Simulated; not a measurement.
Species: bromine atom, Br, charge 0, multiplicity 2.

Quantity: electron affinity (to the singlet state of charge -1; a negative value means that the extra electron is unbound and the number depends on the basis; each state is the SCF solution reached for its spin), in eV. Cores are frozen in the correlated levels unless marked. UHF or UKS for open shells. No spin-orbit coupling. The frozen core is the preceding noble-gas configuration, with the filled d and f shells of earlier blocks. Non-relativistic. Anions need diffuse functions: aug- sets have them; def2-D sets add few. Basis-set limits of correlation are two-point, X^-3; Hartree-Fock from the larger set. [CCSD(T)-MP2]/basis is that difference in the basis named.

| level | program | electron affinity (eV) | minus last row |
|---|---|---|---|
| HF/aug-cc-pVTZ | unnamed code | 2.40 | -1.16 |
| HF/def2-QZVPPD | unnamed code | 2.39 | -1.17 |
| wB97M-V/def2-TZVPD | unnamed code | 3.43 | -0.13 |
| MP2/aug-cc-pVDZ | unnamed code | 3.38 | -0.18 |
| MP2/def2-SVPD | unnamed code | 3.39 | -0.17 |
| CCSD/def2-QZVPPD | unnamed code | 3.36 | -0.20 |
| CCSD(T)/aug-cc-pVDZ | unnamed code | 3.30 | -0.26 |
| RI-MP2/CBS(aug-cc-pVTZ,aug-cc-pVQZ)+[CCSD(T)-MP2]/aug-cc-pVQZ | unnamed code | 3.55 | -0.01 |
| CCSD(T)/CBS(def2-TZVPPD,def2-QZVPPD) | unnamed code | 3.53 | -0.03 |
| CCSD(T)/CBS(aug-cc-pVTZ,aug-cc-pVQZ) | unnamed code | 3.56 | 0.00 |

The program is a quantum-chemistry and plane-wave code.
